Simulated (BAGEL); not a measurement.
# B3LYP/cc-pVTZ (density fitting with qzvpp-jkfit) run of [CF3]− (SMILES F[C-](F)F)

What is the energy change on altering one bond length of [CF3]− at B3LYP/cc-pVTZ (density fitting with qzvpp-jkfit)? 

The calculation is run with BAGEL 1.2.2.

## Step 1: The structure to begin with

[CF3]−: 4 atoms, total charge -1, spin state singlet. SMILES: `F[C-](F)F`. Geometry: relaxed at PBE0-D4/def2-TZVPD.

Bond lengths: F1–C2 1.420 Å, C2–F3 1.420 Å, C2–F4 1.420 Å. Angles: F1–C2–F3 100.0°, F1–C2–F4 100.0°, F3–C2–F4 100.0°.

## Step 2: A single-point energy at B3LYP/cc-pVTZ (density fitting with qzvpp-jkfit)

File input.json:

```json
{ "bagel": [

{
  "title": "molecule",
  "basis": "cc-pvtz.json",
  "df_basis": "qzvpp-jkfit",
  "angstrom": "true",
  "geometry": [
    { "atom": "F", "xyz": [      -1.222100,       0.038800,       0.331900 ] },
    { "atom": "C", "xyz": [      -0.066700,      -0.100500,      -0.481500 ] },
    { "atom": "F", "xyz": [       0.670200,      -1.034400,       0.293700 ] },
    { "atom": "F", "xyz": [       0.618700,       1.096100,      -0.144200 ] }
  ]
},

{
  "title": "ks",
  "xc_func": "b3lyp",
  "charge": -1
},

{
  "title": "print",
  "file": "orbitals.molden",
  "orbitals": "true"
}

]}
```

The basis set cc-pVTZ is read from a file made from the Basis Set Exchange's data (not shown).

Command:

```console
BAGEL_NUM_THREADS=1 BAGEL input.json > input.out
```

Log:

```text
* using 1 threads per process

  ===============================================================
  ===============================================================

  *** Geometry ***

  { "atom" : "F", "xyz" : [     -2.309434,      0.073321,      0.627200 ] },
  { "atom" : "C", "xyz" : [     -0.126045,     -0.189917,     -0.909903 ] },
  { "atom" : "F", "xyz" : [      1.266494,     -1.954733,      0.555013 ] },
  { "atom" : "F", "xyz" : [      1.169174,      2.071329,     -0.272499 ] },

  Number of auxiliary basis functions:      306

  Since a DF basis is specified, we compute 2- and 3-index integrals:
    o Being stored without compression. Storage requirement is 0.035 GB

  Number of basis functions:      120
  Number of electrons      :       33

    * METHOD: MOLECULE                             0.10

  *** Kohn-Sham DFT ***

    * Removing 5794 points whose weight is below 1.00e-10
    * Grid points: 53830

  === Nuclear Repulsion ===
   119.4832275984

       - DIIS with orbital gradients will be used.

  === KS iteration (b3lyp / cc-pvtz.json) ===
      0       -292.37402381          0.14086832           0.22
      1       -298.33915861          0.18250086           0.20
      2       -316.23458657          0.11771029           0.21
      3       -336.77395754          0.03827956           0.25
      4       -337.58419101          0.01667533           0.20
      5       -337.63758919          0.01406341           0.20
      6       -337.71139885          0.00669635           0.21
      7       -337.74137939          0.00128984           0.21
      8       -337.74272375          0.00007337           0.22
      9       -337.74272825          0.00001930           0.29
     10       -337.74272835          0.00001357           0.20
     11       -337.74272847          0.00000278           0.20
     12       -337.74272848          0.00000022           0.20
     13       -337.74272848          0.00000017           0.19
     14       -337.74272848          0.00000001           0.21
     15       -337.74272848          0.00000001           0.20
    * SCF iteration converged.

    * Permanent dipole moment:
           (   -0.076450,    -0.115343,    -0.550049) a.u.

    * METHOD: KS                                   3.70

    * METHOD: PRINT                                0.01

  ===============================================================
```

Wall time 4.2 s (1 thread of Intel Xeon 6975P-C (Granite Rapids), shared host); peak memory 0.32 GiB.

## Step 3: The distorted shape

File input.json:

```json
{ "bagel": [

{
  "title": "molecule",
  "basis": "cc-pvtz.json",
  "df_basis": "qzvpp-jkfit",
  "angstrom": true,
  "geometry": [
    { "atom": "F", "xyz": [      -1.332641,       0.178892,       0.215614 ] },
    { "atom": "C", "xyz": [      -0.177241,       0.039592,      -0.597786 ] },
    { "atom": "F", "xyz": [       0.670200,      -1.034400,       0.293700 ] },
    { "atom": "F", "xyz": [       0.508159,       1.236192,      -0.260486 ] }
  ]
},

{ "title": "ks", "xc_func": "b3lyp", "charge": -1 },

{ "title": "print", "file": "orbitals.molden", "orbitals": true }

]}
```

The basis set cc-pVTZ is read from a file made from the Basis Set Exchange's data (not shown).

Command:

```console
BAGEL_NUM_THREADS=1 BAGEL input.json > input.out
```

Log:

```text
* using 1 threads per process

  ===============================================================
  ===============================================================

  *** Geometry ***

  { "atom" : "F", "xyz" : [     -2.518327,      0.338057,      0.407451 ] },
  { "atom" : "C", "xyz" : [     -0.334937,      0.074818,     -1.129652 ] },
  { "atom" : "F", "xyz" : [      1.266494,     -1.954733,      0.555013 ] },
  { "atom" : "F", "xyz" : [      0.960281,      2.336064,     -0.492247 ] },

  Number of auxiliary basis functions:      306

  Since a DF basis is specified, we compute 2- and 3-index integrals:
    o Being stored without compression. Storage requirement is 0.035 GB

  Number of basis functions:      120
  Number of electrons      :       33

    * METHOD: MOLECULE                             0.13

  *** Kohn-Sham DFT ***

    * Removing 5508 points whose weight is below 1.00e-10
    * Grid points: 54116

  === Nuclear Repulsion ===
   114.0461927787

       - DIIS with orbital gradients will be used.

  === KS iteration (b3lyp / cc-pvtz.json) ===
      0       -292.20000884          0.13692845           0.21
      1       -297.54842898          0.17884157           0.21
      2       -315.82465992          0.11450500           0.21
      3       -336.64719229          0.04040146           0.26
      4       -337.47195404          0.02151779           0.21
      5       -337.53384302          0.01921328           0.22
      6       -337.61277913          0.01397761           0.21
      7       -337.71780192          0.00516869           0.21
      8       -337.73534307          0.00105132           0.20
      9       -337.73625999          0.00014718           0.22
     10       -337.73627090          0.00001795           0.19
     11       -337.73627113          0.00000667           0.20
     12       -337.73627116          0.00000381           0.20
     13       -337.73627117          0.00000231           0.20
     14       -337.73627117          0.00000071           0.20
     15       -337.73627117          0.00000020           0.20
     16       -337.73627117          0.00000007           0.21
     17       -337.73627117          0.00000004           0.20
     18       -337.73627117          0.00000001           0.20
    * SCF iteration converged.

    * Permanent dipole moment:
           (    0.179517,    -0.467705,    -0.342928) a.u.

    * METHOD: KS                                   4.24

    * METHOD: PRINT                                0.01

  ===============================================================
```

Wall time 4.8 s (1 thread of Intel Xeon 6975P-C (Granite Rapids), shared host); peak memory 0.32 GiB.

## Step 4: Outcome

At B3LYP/cc-pVTZ (density fitting with qzvpp-jkfit):

| quantity | value |
| --- | --- |
| first shape: total energy | -337.74273 Eh |
| first shape: HOMO energy | 0.79 eV |
| first shape: LUMO energy | 9.85 eV |
| first shape: HOMO–LUMO gap (to an unbound level, set by the basis) | 9.07 eV |
| distorted shape: total energy | -337.73627 Eh |
| distorted shape: HOMO energy | 0.07 eV |
| distorted shape: LUMO energy | 7.90 eV |
| distorted shape: HOMO–LUMO gap (to an unbound level, set by the basis) | 7.84 eV |
| energy change with the C2–F3 bond stretched from 1.420 to 1.633 Å | 0.176 eV |

What this shows: With the C2–F3 bond stretched from 1.420 to 1.633 Å the energy rises by 0.18 eV (17.0 kJ/mol). The first shape isn't relaxed at this level, so the change isn't measured from a minimum. The HOMO (first shape) lies at positive energy, 0.79 eV; only total energies tell whether the electron is bound. The HOMO (distorted shape) lies at positive energy, 0.07 eV; only total energies tell whether the electron is bound.
